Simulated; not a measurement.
The input, for the program:

```yaml
crystal:
  periodic: [false, false, false]
  atoms:
    - {symbol: B, position_ang: [0.000000, -0.114373, 0.000000]}
    - {symbol: H, position_ang: [0.000000, 0.613372, -1.012765]}
    - {symbol: H, position_ang: [0.000000, 0.613372, 1.012765]}
basis:
  gaussian: {orbitals: "6-31++G**"}
total_charge: -1
magnetization: {spin_polarized: false}
correlation: {method: CCSDT(Q), electrons: outside_noble_gas}
```

```sh
$ dft run in.yaml --threads 1 --pin off --events-out ev --progress --plain --max-ram 2393MiB
```

(1) One thing in this input was set wrong on purpose, beside settings that are merely unusual. What is the gravest fault, and what does the program do?

Results:

(1) A method name that the input doesn't accept. How the run ends: refused.
```
Error: YAML parse error: error: line 11 column 23: unknown variant `CCSDT(Q)`, expected one of mp2, rpa, ccsd, ccsd_t, bccd, bccd_t, ccsdt, ccsdt_q, ccsdt_q_b, ccsdtq, fci, sc_nevpt2, fic_nevpt4_sd, fic_mrcisd_q, fic_mrcisd_q_relaxed
  --> <input>:11:23
   |
 9 | total_charge: -1
10 | magnetization: {spin_polarized: false}
11 | correlation: {method: CCSDT(Q), electrons: outside_noble_gas}
   |                       ^ unknown variant `CCSDT(Q)`, expected one of mp2, rpa, ccsd, ccsd_t, bccd, bccd_t, ccsdt, ccsdt_q, ccsdt_q_b, ccsdtq, fci, sc_nevpt2, fic_nevpt4_sd, fic_mrcisd_q, fic_mrcisd_q_relaxed
```

Run time: the CCSD(T)/6-31++G** run behind this (3 atoms in its input) lasted 0.03 s of wall time on one thread of Arm Neoverse V1. The host was shared, so the time is rough. The program was a development build.
